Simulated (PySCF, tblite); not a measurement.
# CH₈NO+, a complex of two parts: infrared bands, interaction energy, NMR shifts and core binding energies, part 3 of 3

tblite 0.8.0 and PySCF 2.14.0. Atoms count from 0, parts from 1. Earlier steps stand in the parts before.

## 8. NMR shieldings: HF/IGLO-II in acetonitrile

The job: settings as JSON, then the geometry in Å.

```
{"job": {"kind": "nmr", "xc": "HF", "basis": "IGLO-II", "pop": false, "solvent": "acetonitrile"}, "charge": 1, "multiplicity": 1, "parts": [{"atoms": "0-7", "charge": 1, "multiplicity": 1}, {"atoms": "8-10", "charge": 0, "multiplicity": 1}]}
C     -0.799407     0.554380     0.414310
N      0.087546    -0.180861    -0.514047
H     -0.296967     1.433553     0.811679
H     -1.082995    -0.092359     1.241069
H     -1.698575     0.869598    -0.108926
H      0.934388    -0.495762    -0.030259
H      0.365244     0.417394    -1.298486
H     -0.413897    -1.033734    -0.904373
O     -1.175030    -2.322756    -1.496721
H     -1.239174    -3.185008    -1.076652
H     -1.677329    -2.370632    -2.314804
```

Method: GIAO HF/IGLO-II NMR shielding, non-relativistic, IEF-PCM acetonitrile.

Log:

```text
final grid: 76384 points
cycle   1  E = -171.7107663604  dE =  2.558e-01  |g| = 5.373e-01  |ddm| = 1.899e+00
cycle   2  E = -171.7689912541  dE = -5.822e-02  |g| = 2.788e-01  |ddm| = 4.011e-01
cycle   3  E = -171.7820520570  dE = -1.306e-02  |g| = 4.658e-02  |ddm| = 1.371e-01
cycle   4  E = -171.7826209005  dE = -5.688e-04  |g| = 1.028e-02  |ddm| = 4.702e-02
cycle   5  E = -171.7826475557  dE = -2.666e-05  |g| = 2.956e-03  |ddm| = 7.855e-03
cycle   6  E = -171.7826504419  dE = -2.886e-06  |g| = 7.745e-04  |ddm| = 3.035e-03
cycle   7  E = -171.7826507047  dE = -2.629e-07  |g| = 2.333e-04  |ddm| = 9.620e-04
cycle   8  E = -171.7826507269  dE = -2.215e-08  |g| = 6.544e-05  |ddm| = 2.140e-04
cycle   9  E = -171.7826507292  dE = -2.292e-09  |g| = 1.049e-05  |ddm| = 9.303e-05
cycle  10  E = -171.7826507292  dE = -6.463e-11  |g| = 2.376e-06  |ddm| = 2.213e-05
converged SCF energy = -171.7826507292

GIAO shielding tensors (ppm)
atom      isotropic    diamagn.    paramagn.     s11        s22        s33       span
  0 C      167.166     238.832     -71.666    152.841    153.660    194.995     42.153
  1 N      236.544     312.092     -75.548    230.570    238.415    240.648     10.077
  2 H       29.473      28.973       0.500     25.060     27.145     36.216     11.157
  3 H       29.542      29.169       0.373     25.324     27.545     35.757     10.432
  4 H       29.543      28.839       0.703     25.320     27.570     35.737     10.417
  5 H       27.773      28.749      -0.977     21.105     23.708     38.505     17.400
  6 H       27.778      28.125      -0.347     21.112     23.710     38.512     17.400
  7 H       20.396      22.799      -2.404      7.304     10.212     43.672     36.368
  8 O      328.081     390.848     -62.767    296.820    338.682    348.740     51.920
  9 H       29.169      27.426       1.743     21.224     23.006     43.276     22.052
 10 H       29.168      27.266       1.901     21.234     22.929     43.340     22.106

== part 1 alone, relaxed ==
final grid: 54432 points
cycle   1  E = -95.6639791701  dE =  3.437e-01  |g| = 4.300e-01  |ddm| = 1.644e+00
cycle   2  E = -95.7117314350  dE = -4.775e-02  |g| = 2.181e-01  |ddm| = 3.485e-01
cycle   3  E = -95.7202519458  dE = -8.521e-03  |g| = 3.299e-02  |ddm| = 1.071e-01
cycle   4  E = -95.7206176412  dE = -3.657e-04  |g| = 6.308e-03  |ddm| = 4.074e-02
cycle   5  E = -95.7206302747  dE = -1.263e-05  |g| = 2.047e-03  |ddm| = 5.636e-03
cycle   6  E = -95.7206316753  dE = -1.401e-06  |g| = 4.240e-04  |ddm| = 2.075e-03
cycle   7  E = -95.7206317883  dE = -1.130e-07  |g| = 1.053e-04  |ddm| = 6.044e-04
cycle   8  E = -95.7206317961  dE = -7.771e-09  |g| = 1.641e-05  |ddm| = 1.710e-04
cycle   9  E = -95.7206317963  dE = -1.729e-10  |g| = 3.434e-06  |ddm| = 3.426e-05
converged SCF energy = -95.7206317963

GIAO shielding tensors (ppm)
atom      isotropic    diamagn.    paramagn.     s11        s22        s33       span
  0 C      165.225     239.373     -74.148    150.345    150.364    194.967     44.621
  1 N      236.393     310.166     -73.773    233.919    237.624    237.636      3.717
  2 H       29.265      28.768       0.496     25.110     27.080     35.604     10.494
  3 H       29.267      28.772       0.495     25.112     27.082     35.606     10.494
  4 H       29.265      28.769       0.496     25.109     27.081     35.606     10.497
  5 H       26.902      26.659       0.243     20.037     22.757     37.912     17.875
  6 H       26.908      26.667       0.241     20.043     22.764     37.916     17.873
  7 H       26.903      26.661       0.242     20.037     22.759     37.912     17.875

== part 2 alone, relaxed ==
final grid: 21952 points
cycle   1  E = -76.0278319241  dE = -1.562e-01  |g| = 4.166e-01  |ddm| = 9.178e-01
cycle   2  E = -76.0506713180  dE = -2.284e-02  |g| = 2.296e-01  |ddm| = 2.810e-01
cycle   3  E = -76.0583781442  dE = -7.707e-03  |g| = 2.234e-02  |ddm| = 9.280e-02
cycle   4  E = -76.0585035457  dE = -1.254e-04  |g| = 4.609e-03  |ddm| = 1.804e-02
cycle   5  E = -76.0585133459  dE = -9.800e-06  |g| = 8.218e-04  |ddm| = 6.430e-03
cycle   6  E = -76.0585137531  dE = -4.071e-07  |g| = 1.716e-04  |ddm| = 1.216e-03
cycle   7  E = -76.0585137722  dE = -1.909e-08  |g| = 2.787e-05  |ddm| = 2.426e-04
cycle   8  E = -76.0585137726  dE = -4.134e-10  |g| = 3.167e-06  |ddm| = 4.552e-05
converged SCF energy = -76.0585137726

GIAO shielding tensors (ppm)
atom      isotropic    diamagn.    paramagn.     s11        s22        s33       span
  0 O      344.363     388.615     -44.252    320.165    338.716    374.208     54.042
  1 H       30.290      29.732       0.558     22.896     23.809     44.163     21.267
  2 H       30.290      29.732       0.558     22.896     23.809     44.164     21.267
```

It took 4.4 s on 1 thread of Arm Neoverse N1, shared host; peak memory 0.51 GiB.

In short: σ C0 167.2, N1 236.5, O8 328.1, H7 20.40, H5 27.78 ppm (means over like atoms).

## 9. Interaction energy: M06-L/6-31G*

Same as in step 8 but for these lines:

```diff
@@ -1,2 +1,2 @@
-{"job": {"kind": "nmr", "xc": "HF", "basis": "IGLO-II", "pop": false, "solvent": "acetonitrile"}, "charge": 1, "multiplicity": 1, "parts": [{"atoms": "0-7", "charge": 1, "multiplicity": 1}, {"atoms": "8-10", "charge": 0, "multiplicity": 1}]}
+{"job": {"kind": "inter", "xc": "M06-L", "basis": "6-31G*", "scf": {"conv": 0.1, "max_cycle": 86}}, "charge": 1, "multiplicity": 1, "parts": [{"atoms": "0-7", "charge": 1, "multiplicity": 1}, {"atoms": "8-10", "charge": 0, "multiplicity": 1}]}
 C     -0.799407     0.554380     0.414310
```

With the program's defaults for keys left out, this is: M06-L/6-31G* interaction energy, counterpoise and uncorrected, gas phase.

Log:

```text
part 1, own basis, geometry of the cluster
final grid: 54432 points
cycle   1  E = -96.1733738782  dE =  2.184e-01  |g| = 2.286e-01  |ddm| = 2.114e+00
cycle   2  E = -96.1760031182  dE = -2.629e-03  |g| = 2.244e-01  |ddm| = 5.227e-01
converged SCF energy = -96.1760031182

part 2, own basis, geometry of the cluster
final grid: 21952 points
cycle   1  E = -76.3059353649  dE =  3.014e-02  |g| = 7.104e-01  |ddm| = 1.232e+00
cycle   2  E = -76.1869552110  dE =  1.190e-01  |g| = 1.051e+00  |ddm| = 1.173e+00
cycle   3  E = -76.3982382784  dE = -2.113e-01  |g| = 2.655e-02  |ddm| = 7.812e-01
cycle   4  E = -76.3983636615  dE = -1.254e-04  |g| = 4.258e-03  |ddm| = 1.457e-02
converged SCF energy = -76.3983636615

part 1, own basis, relaxed alone
final grid: 54432 points
cycle   1  E = -96.1750304482  dE =  2.243e-01  |g| = 2.250e-01  |ddm| = 2.115e+00
cycle   2  E = -96.1778257878  dE = -2.795e-03  |g| = 2.184e-01  |ddm| = 5.156e-01
converged SCF energy = -96.1778257878

part 2, own basis, relaxed alone
final grid: 21952 points
cycle   1  E = -76.3059336386  dE =  3.226e-02  |g| = 7.106e-01  |ddm| = 1.233e+00
cycle   2  E = -76.1882307311  dE =  1.177e-01  |g| = 1.049e+00  |ddm| = 1.170e+00
cycle   3  E = -76.3981707673  dE = -2.099e-01  |g| = 2.634e-02  |ddm| = 7.775e-01
cycle   4  E = -76.3982940584  dE = -1.233e-04  |g| = 4.237e-03  |ddm| = 1.446e-02
converged SCF energy = -76.3982940584

cluster
final grid: 76384 points
cycle   1  E = -172.6022222993  dE = -1.361e-02  |g| = 3.032e-01  |ddm| = 7.453e-01
converged SCF energy = -172.6022222993

part 1 in the basis of the cluster
final grid: 76384 points
cycle   1  E = -96.1673734469  dE =  8.622e-03  |g| = 3.055e-01  |ddm| = 4.162e-01
converged SCF energy = -96.1673734469

part 2 in the basis of the cluster
final grid: 76384 points
cycle   1  E = -76.3996547664  dE = -1.284e-03  |g| = 1.176e-02  |ddm| = 1.130e-01
converged SCF energy = -76.3996547664

Interaction energy (kcal/mol)
  counterpoise      -22.085
  uncorrected       -17.480
  dispersion part     0.000
  deformation         1.100
  binding           -20.985

Decomposition of the uncorrected value (kcal/mol)
  electrostatic     -26.797
  Pauli              17.858
  orbital            -8.542
  dispersion          0.000

Charge of each part in the cluster: 0.932 0.068
```

Wall time 5 s (1 thread of Arm Neoverse N1, shared host); peak memory 0.39 GiB.

A normal end doesn't make this result sound: the SCF threshold of 0.1 Eh is far too loose.

## 10. Comparing the runs

Energies in kcal/mol, with wall time:

```csv
run,counterpoise,BSSE,electrostatic,Pauli,orbital,dispersion,time
PBE0-D3(BJ)/def2-TZVPD,-20.00,0.11,-24.14,19.77,-15.03,-0.72,24 s
BLYP-D3(BJ)/def2-TZVPD,-18.96,0.11,-23.88,22.24,-15.98,-1.45,29 s
```

## 11. Comparing the runs: NMR shifts

Isotropic shieldings (ppm) of some atoms, chosen among heavy atoms and hydrogens apart, with basis size and wall time:

```csv
run,C0,H7,H2,H4,H3,N1,O8,functions,time
PBE0/pcSseg-1,157.6,19.59,28.36,28.46,28.47,220.5,324.5,91,12 s
HF/IGLO-II in acetonitrile,167.2,20.40,29.47,29.54,29.54,236.5,328.1,114,4.4 s
```

## 12. Results

The summary covers parts 1 to 3.

| quantity | value |
| --- | --- |
| binding energy (GFN2-xTB) | -19.79 kcal/mol (rough: tight binding is poor for bare ions) |
| strongest single infrared mode (GFN2-xTB) | 2704 cm⁻¹ |
| interaction energy, counterpoise (PBE0-D3(BJ)/def2-TZVPD) | -20.00 kcal/mol |
| superposition error | 0.11 kcal/mol |
| binding energy (with deformation) | -19.26 kcal/mol |
| ΔG of binding, 298 K, 1 atm (xTB thermal terms) | -10.6 kcal/mol |
| ¹³C shifts against TMS (PBE0/pcSseg-1) | 29.3 ppm |
| ¹H shifts against TMS (PBE0/pcSseg-1, means over atoms taken as alike) | 12.12, 4.12, 3.35, 3.26, 3.25, 2.90, 2.88 ppm |
| ¹⁵N shifts against NH3 (PBE0/pcSseg-1) | 47.3 ppm |
| ¹⁷O shifts against H2O (PBE0/pcSseg-1) | 11.6 ppm |
| largest proton shift on binding | H7, +6.97 ppm |
| N1s binding energies, SCAN/pcX-2 | N1 413.99 eV |
| O1s binding energies, SCAN/pcX-2 | O8 545.01 eV |
| range of the interaction energy over the runs of this table | -20.00 to -18.96 kcal/mol |
| range of the shielding of N1 | 220.5 to 236.5 ppm |
| runs | 8, of which 0 failed and 1 ended on unsound input |

In words: At its xTB geometry the search ends with the contact H7···O8 (hydrogen bond, 1.61 Å); 4 starts can't prove it the lowest minimum. At GFN2-xTB the lowest mode is imaginary (47i cm⁻¹), so the geometry is not a minimum there. The attractive terms split as electrostatic 61 %, orbital 38 %, dispersion 2 %, against 19.77 kcal/mol of Pauli repulsion. With harmonic xTB thermal terms the free energy of binding in the gas phase is about -10.6 kcal/mol; soft modes make that rough, and the xTB geometry has an imaginary mode. The geometry is that of tight binding, not a minimum at this level, so the binding values are rough. A part with a negative deformation was relaxed at another level. On binding (GIAO PBE0/pcSseg-1 NMR shielding, non-relativistic, gas phase), H7 moves most among the protons, 6.97 ppm downfield. The interaction energy runs from -20.00 (PBE0-D3(BJ)/def2-TZVPD) to -18.96 kcal/mol (BLYP-D3(BJ)/def2-TZVPD).
